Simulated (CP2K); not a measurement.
# C2H5O (SMILES [CH2]CO): DFTB2

What is the vertical ionisation energy of C2H5O at DFTB2? 

Program for the calculation: CP2K 2026.2.

7 further runs of the same task are left out: 4 that didn't finish, 3 set aside as unsound or not needed.

## Step 1: The molecule

C2H5O has 8 atoms, charge 0, and is taken as a doublet. SMILES: `[CH2]CO`. Geometry: relaxed at GFN2-xTB. This is one conformer, not always the lowest.

Bond lengths: C1–C2 1.469 Å, C2–O3 1.405 Å, C1–H4 1.071 Å, C1–H5 1.071 Å, C2–H6 1.103 Å, C2–H7 1.111 Å, O3–H8 0.963 Å. Angles: C1–C2–O3 115.0°, C1–C2–H6 111.2°, C1–C2–H7 109.6°, O3–C2–H6 105.4°, O3–C2–H7 109.8°, C2–C1–H4 120.8°, C2–C1–H5 119.7°, C2–O3–H8 108.8°, H6–C2–H7 105.4°, H4–C1–H5 119.4°.

## Step 2: The energy at DFTB2

molecule.xyz reads:

```xyz
8

C     -0.590840     0.225410    -0.774210
C      0.272240     0.275550     0.413050
O      0.483030    -0.961530     1.045500
H     -1.072130    -0.686470    -1.064940
H     -0.787150     1.122330    -1.325050
H     -0.155380     0.931520     1.189790
H      1.249100     0.731940     0.145340
H      0.601120    -1.638760     0.370520
```

gas.inp reads:

```
&GLOBAL
    PROJECT gas
    RUN_TYPE ENERGY
    PRINT_LEVEL MEDIUM
&END GLOBAL
&FORCE_EVAL
    METHOD QS
    &DFT
        MULTIPLICITY 2
        SPIN_POLARIZED T
        &QS
            METHOD DFTB
            EPS_DEFAULT 1.0E-10
            &DFTB
                SELF_CONSISTENT T
                &PARAMETER
                    PARAM_FILE_PATH DFTB/scc
                    PARAM_FILE_NAME scc_parameter
                    UFF_FORCE_FIELD uff_table
                &END PARAMETER
            &END DFTB
        &END QS
        &POISSON
            PERIODIC NONE
            POISSON_SOLVER ANALYTIC
        &END POISSON
        &SCF
            SCF_GUESS ATOMIC
            EPS_SCF 1.0E-06
            MAX_SCF 40
            &OT
                MINIMIZER CG
                PRECONDITIONER FULL_SINGLE_INVERSE
            &END OT
            &OUTER_SCF
                EPS_SCF 1.0E-06
                MAX_SCF 10
            &END OUTER_SCF
        &END SCF
        &PRINT
            &MOMENTS
                PERIODIC F
                REFERENCE COM
                MAX_MOMENT 1
            &END MOMENTS
            &MO_CUBES
                NLUMO 3
                NHOMO -1
                WRITE_CUBE F
            &END MO_CUBES
            &HIRSHFELD OFF
            &END HIRSHFELD
        &END PRINT
    &END DFT
    &SUBSYS
        &CELL
            ABC 18.3 18.8 18.5
            PERIODIC NONE
        &END CELL
        &TOPOLOGY
            COORD_FILE_NAME molecule.xyz
            COORD_FILE_FORMAT XYZ
            &CENTER_COORDINATES
            &END CENTER_COORDINATES
        &END TOPOLOGY
    &END SUBSYS
&END FORCE_EVAL
```

The run is started by

```
OMP_NUM_THREADS=1 cp2k.psmp gas.inp > gas.out
```

What it wrote:

```text
CP2K| version string:                                       CP2K version 2026.2
 CP2K| Input file name                                                   gas.inp

 GLOBAL| Basis set file name                                           BASIS_SET
 GLOBAL| Potential file name                                           POTENTIAL
 GLOBAL| Coordinate file name                                       molecule.xyz
 GLOBAL| Method name                                                        CP2K
 GLOBAL| Project name                                                        gas
 GLOBAL| Run type                                                         ENERGY
 GLOBAL| FFT library                                                       FFTW3
 GLOBAL| Diagonalization library                                       ScaLAPACK
 GLOBAL| Global print level                                               MEDIUM
 GLOBAL| Total number of message passing processes                             1
 GLOBAL| Number of threads for this process                                    1
 GLOBAL| CPU model name                                 Intel(R) Xeon(R) 6975P-C

 CELL| Volume [angstrom^3]:                                          6364.740000
 CELL| Vector a [angstrom]:      18.300     0.000     0.000   |a| =    18.300000
 CELL| Vector b [angstrom]:       0.000    18.800     0.000   |b| =    18.800000
 CELL| Vector c [angstrom]:       0.000     0.000    18.500   |c| =    18.500000
 CELL| Angle (b,c), alpha [degree]:                                    90.000000
 CELL| Angle (a,c), beta  [degree]:                                    90.000000
 CELL| Angle (a,b), gamma [degree]:                                    90.000000
 CELL| Numerically orthorhombic:                                             YES
 CELL| Periodicity                                                          NONE

 GENERATE|  Preliminary Number of Bonds generated:                             0
 GENERATE|  Achieved consistency in connectivity generation.

 ATOMIC KIND INFORMATION

  1. Atomic kind: C                                     Number of atoms:       2

     AE Potential information for                                         Carbon
       Gaussian exponent of the core charge distribution:               3.373250
       Electronic configuration (s p d ...):                       4   2   0   0

  2. Atomic kind: O                                     Number of atoms:       1

     AE Potential information for                                         Oxygen
       Gaussian exponent of the core charge distribution:               3.753049
       Electronic configuration (s p d ...):                       4   4   0   0

  3. Atomic kind: H                                     Number of atoms:       5

     AE Potential information for                                       Hydrogen
       Gaussian exponent of the core charge distribution:              12.500000
       Electronic configuration (s p d ...):                       1   0   0   0

 MOLECULE KIND INFORMATION

 All atoms are their own molecule, skipping detailed information

 TOTAL NUMBERS AND MAXIMUM NUMBERS

  Total number of            - Atomic kinds:                                   3
                             - Atoms:                                          8
                             - Shell sets:                                     0
                             - Shells:                                        11
                             - Primitive Cartesian functions:                  0
                             - Cartesian basis functions:                     17
                             - Spherical basis functions:                     17

  Maximum angular momentum of the orbital basis functions:                     1

  LRI_AUX Basis:
  Total number of            - Shell sets:                                     0
                             - Shells:                                        11
                             - Primitive Cartesian functions:                  0
                             - Cartesian basis functions:                     17
                             - Spherical basis functions:                     17
                               Maximum angular momentum                        1

  RI_HXC Basis:
  Total number of            - Shell sets:                                     0
                             - Shells:                                        11
                             - Primitive Cartesian functions:                  0
                             - Cartesian basis functions:                     17
                             - Spherical basis functions:                     17
                               Maximum angular momentum                        1

  AUX_FIT ADMM-Basis:
  Total number of            - Shell sets:                                     0
                             - Shells:                                        11
                             - Primitive Cartesian functions:                  0
                             - Cartesian basis functions:                     17
                             - Spherical basis functions:                     17
                               Maximum angular momentum                        1

  Nuclear Basis:
  Total number of            - Quantum atomic kinds:                           0
                             - Quantum atoms:                                  0
                             - Shell sets:                                     0
                             - Shells:                                        11
                             - Primitive Cartesian functions:                  0
                             - Cartesian basis functions:                     17
                             - Spherical basis functions:                     17
                               Maximum angular momentum                        1

 MODULE QUICKSTEP: ATOMIC COORDINATES IN ANGSTROM

   Atom Kind Element         X             Y             Z       Z(eff)     Mass
      1    1 C     6      8.470675      9.883625      8.543420   4.0000  12.0107
      2    1 C     6      9.333755      9.933765      9.730680   4.0000  12.0107
      3    2 O     8      9.544545      8.696685     10.363130   6.0000  15.9994
      4    3 H     1      7.989385      8.971745      8.252690   1.0000   1.0079
      5    3 H     1      8.274365     10.780545      7.992580   1.0000   1.0079
      6    3 H     1      8.906135     10.589735     10.507420   1.0000   1.0079
      7    3 H     1     10.310615     10.390155      9.462970   1.0000   1.0079
      8    3 H     1      9.662635      8.019455      9.688150   1.0000   1.0079

 SCF PARAMETERS         Density guess:                                    ATOMIC
                        --------------------------------------------------------
                        max_scf:                                              40
                        max_scf_history:                                       0
                        max_diis:                                              4
                        --------------------------------------------------------
                        eps_scf:                                        1.00E-06
                        eps_scf_history:                                0.00E+00
                        eps_diis:                                       0.00E+00
                        eps_eigval:                                     1.00E-05
                        --------------------------------------------------------
                        level_shift [a.u.]:                             0.000000
                        --------------------------------------------------------
                        Outer loop SCF in use
                        No variables optimised in outer loop
                        eps_scf                                         1.00E-06
                        max_scf                                               10
                        No outer loop optimization
                        step_size                                       5.00E-01

 PW_GRID| Information for grid number                                          1
 PW_GRID| Cutoff [a.u.]                                                      1.0
 PW_GRID| spherical cutoff:                                                   NO
 PW_GRID|   Bounds   1             -7       7                Points:          15
 PW_GRID|   Bounds   2             -7       7                Points:          15
 PW_GRID|   Bounds   3             -7       7                Points:          15
 PW_GRID| Volume element (a.u.^3)   12.73         Volume (a.u.^3)     42951.3951
 PW_GRID| Grid span                                                    FULLSPACE

 POISSON| Solver                                                        ANALYTIC
 POISSON| Periodicity                                                       NONE

 Extrapolation method: initial_guess

 Spin 1

 Number of electrons:                                                         10
 Number of occupied orbitals:                                                 10
 Number of molecular orbitals:                                                10

 Spin 2

 Number of electrons:                                                          9
 Number of occupied orbitals:                                                  9
 Number of molecular orbitals:                                                 9

 Number of orbital functions:                                                 17
 Number of independent orbital functions:                                     17

 SCF WAVEFUNCTION OPTIMIZATION

  ----------------------------------- OT ---------------------------------------
  Minimizer      : CG                  : conjugate gradient
  Preconditioner : FULL_SINGLE_INVERSE : inversion of
                                         H + eS - 2*(Sc)(c^T*H*c+const)(Sc)^T
  Precond_solver : DEFAULT
  Line search    : 2PNT                : 2 energies, one gradient
  stepsize       :    0.08000000                  energy_gap     :    0.08000000
  eps_taylor     :   0.10000E-15                  max_taylor     :             4
  ----------------------------------- OT ---------------------------------------

  Step     Update method      Time    Convergence         Total energy    Change
  ------------------------------------------------------------------------------
     1 OT CG       0.80E-01    0.0     0.14297695        -5.9680920267 -5.97E+00
     - OT LS       0.32E+00    0.0                       -6.4768826046
     2 OT CG       0.32E+00    0.0     0.15863809        -7.2891558633 -1.32E+00
     - OT LS       0.13E+00    0.0                       -6.7168822888
     3 OT CG       0.13E+00    0.0     0.12890955        -7.9572502758 -6.68E-01
     - OT LS       0.12E+00    0.0                       -8.2668144586
     4 OT CG       0.12E+00    0.0     0.10762519        -8.2739400985 -3.17E-01
     - OT LS       0.90E-01    0.0                       -8.4079212637
     5 OT CG       0.90E-01    0.0     0.04916088        -8.4332560558 -1.59E-01
     - OT LS       0.15E+00    0.0                       -8.4818508420
     6 OT CG       0.15E+00    0.0     0.02823891        -8.4900649645 -5.68E-02
     - OT LS       0.16E+00    0.0                       -8.5094522168
     7 OT CG       0.16E+00    0.0     0.02341992        -8.5094887407 -1.94E-02
     - OT LS       0.11E+00    0.0                       -8.5179151745
     8 OT CG       0.11E+00    0.0     0.01372886        -8.5194635919 -9.97E-03
     - OT LS       0.20E+00    0.0                       -8.5243389920
     9 OT CG       0.20E+00    0.0     0.01180055        -8.5254064188 -5.94E-03
     - OT LS       0.23E+00    0.0                       -8.5303950311
    10 OT CG       0.23E+00    0.0     0.01094900        -8.5304864300 -5.08E-03
     - OT LS       0.13E+00    0.0                       -8.5315339353
    11 OT CG       0.13E+00    0.0     0.00843153        -8.5329694836 -2.48E-03
     - OT LS       0.14E+00    0.0                       -8.5345715160
    12 OT CG       0.14E+00    0.0     0.00490743        -8.5345810960 -1.61E-03
     - OT LS       0.17E+00    0.0                       -8.5352277589
    13 OT CG       0.17E+00    0.0     0.00381916        -8.5352504977 -6.69E-04
     - OT LS       0.16E+00    0.0                       -8.5356378134
    14 OT CG       0.16E+00    0.0     0.00286708        -8.5356386805 -3.88E-04
[... 35 lines of this table left out ...]
    32 OT CG       0.13E+00    0.0     0.00000640        -8.5360219524 -1.29E-09
     - OT LS       0.16E+00    0.0                       -8.5360219535
    33 OT CG       0.16E+00    0.0     0.00000389        -8.5360219535 -1.08E-09
     - OT LS       0.16E+00    0.0                       -8.5360219539
    34 OT CG       0.16E+00    0.0     0.00000303        -8.5360219539 -3.91E-10
     - OT LS       0.19E+00    0.0                       -8.5360219542
    35 OT CG       0.19E+00    0.0     0.00000284        -8.5360219542 -2.76E-10
     - OT LS       0.12E+00    0.0                       -8.5360219543
    36 OT CG       0.12E+00    0.0     0.00000177        -8.5360219543 -1.60E-10
     - OT LS       0.16E+00    0.0                       -8.5360219544
    37 OT CG       0.16E+00    0.0     0.00000111        -8.5360219544 -8.22E-11
     - OT LS       0.18E+00    0.0                       -8.5360219544
    38 OT CG       0.18E+00    0.0     0.00000098        -8.5360219544 -3.57E-11

  *** SCF run converged in    38 steps ***

  Core Hamiltonian energy:                                     -8.70469638840540
  Repulsive potential energy:                                   0.15026115057724
  Electronic energy:                                            0.01841328338832
  Dispersion energy:                                            0.00000000000000

  Total energy:                                                -8.53602195443984

  outer SCF iter =    1 RMS gradient =   0.98E-06 energy =         -8.5360219544
  outer SCF loop converged in   1 iterations or   75 steps

 MULLIKEN POPULATION ANALYSIS

 # Atom  Element  Kind  Atomic population (alpha,beta)   Net charge  Spin moment
      1              1           2.583843     1.721232    -0.305075     0.862611
      2              1           1.922192     1.911800     0.166008     0.010392
      3              2           3.220606     3.212300    -0.432906     0.008306
      4              3           0.451567     0.451402     0.097030     0.000165
      5              3           0.453439     0.453360     0.093200     0.000079
      6              3           0.502527     0.441869     0.055604     0.060658
      7              3           0.511237     0.454131     0.034632     0.057106
      8              3           0.354588     0.353906     0.291506     0.000683
 # Total charge and spin        10.000000     9.000000     0.000000

 TB_DIPOLE| Dipole type                                             non-periodic
 TB_DIPOLE| Ref. Point [Bohr]      17.28045342      17.87801958      18.09843025
 TB_DIPOLE| Moment [a.u.]           0.09220946       0.05793645      -0.36938285
 TB_DIPOLE| Moment [Debye]          0.23437304       0.14725975      -0.93887746
 TB_DIPOLE| Derivative [a.u.]       0.00000000       0.00000000       0.00000000

 *** WARNING in qs_scf_post_tb.F:608 :: Printing of MO cube files not ***
 *** implemented for TB methods.                                      ***

 ENERGY| Total FORCE_EVAL ( QS ) energy [hartree]             -8.536021954439839

 MEMORY| Estimated peak process memory [MiB]                                 187

 -------------------------------------------------------------------------------
 ----                             MULTIGRID INFO                            ----
 -------------------------------------------------------------------------------
 total grid count     :             0              cutoff [a.u.]            1.00

 -------------------------------------------------------------------------------
 -                                                                             -
 -                                T I M I N G                                  -
 -                                                                             -
 -------------------------------------------------------------------------------
 SUBROUTINE                       CALLS  ASD         SELF TIME        TOTAL TIME
                                MAXIMUM       AVERAGE  MAXIMUM  AVERAGE  MAXIMUM
 CP2K                                 1  1.0    0.003    0.003    0.560    0.560
 qs_energies                          1  2.0    0.000    0.000    0.538    0.538
 scf_env_do_scf                       1  3.0    0.000    0.000    0.535    0.535
 scf_env_do_scf_inner_loop           75  4.0    0.003    0.003    0.526    0.526
 qs_scf_new_mos                      75  5.0    0.000    0.000    0.496    0.496
 qs_scf_loop_do_ot                   75  6.0    0.000    0.000    0.496    0.496
 ot_scf_mini                         75  7.0    0.001    0.001    0.465    0.465
 dbcsr_multiply_generic            2206  9.8    0.026    0.026    0.415    0.415
 ot_mini                             75  8.0    0.000    0.000    0.208    0.208
 make_m2s                          4412 10.8    0.013    0.013    0.206    0.206
 qs_ot_get_derivative                76  9.0    0.000    0.000    0.187    0.187
 qs_ot_get_p                        152  8.0    0.000    0.000    0.174    0.174
 qs_ot_get_derivative_diag           74 10.0    0.001    0.001    0.143    0.143
 make_images                       4412 11.8    0.030    0.030    0.130    0.130
 qs_ot_p2m_diag                     150  9.0    0.002    0.002    0.105    0.105
 -------------------------------------------------------------------------------

 -------------------------------------------------------------------------------
```

Wall time 1.4 s (1 thread of Intel Xeon 6975P-C (Granite Rapids), shared host); peak memory 0.18 GiB.

(Part 1 of 2 ends here.)
